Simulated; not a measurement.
NO$_{2}$, charge -1, triplet, at a GFN2-xTB geometry of the parent state (a state made from the parent by changing its charge; the spin is typed, not shown lowest) (a gas-phase anion, which may not be bound at this level); HF/STO-3G.

Input for the program:
Input:
```yaml
crystal:
  periodic: [false, false, false]
  atoms:
    - {symbol: O, position_ang: [1.08426907, -0.21140789, -0.00015868]}
    - {symbol: N, position_ang: [0.00420718, 0.46024537, 0.01152242]}
    - {symbol: O, position_ang: [-1.08795035, -0.19130681, -0.00992344]}
basis:
  gaussian:
    orbitals: STO-3G
hamiltonian:
  xc: hf
total_charge: -1
magnetization: {spin_polarized: false, initial_magnetization: 2}
```

Output, abridged:

```
Functional definition: HF
216 factors; integrals over basis functions are off by at most 2.6e-5 eV
mean field evaluation 1: about -5470.9431 eV, gradient 2.2e1 eV
mean field evaluation 2: about -5471.1266 eV, gradient 2.2e1 eV
mean field evaluation 4: about -5472.6676 eV, gradient 2.2e0 eV
mean field evaluation 8: about -5472.7014 eV, gradient 3.1e-2 eV
mean field evaluation 16: about -5472.7014 eV, gradient 5.6e-5 eV
mean field evaluation 32: about -5473.0737 eV, gradient 7.6e-2 eV
mean field evaluation 64: about -5472.6511 eV, gradient 5.0e0 eV
mean field evaluation 96: about -5470.8751 eV, gradient 2.9e0 eV
mean field -5473.10920992 eV, -201.1330536580 hartree, gradient 9.1e-6 eV, S^2 2.000000; 7 other end points of the search recorded, 0 dependent functions left out
reference -5473.10920992 eV, -201.1330536580 hartree; 13, 11 occupied and 2, 4 virtual orbitals, 216 factors
Total energy: -5473.10920992 eV, -201.1330536580 hartree
```
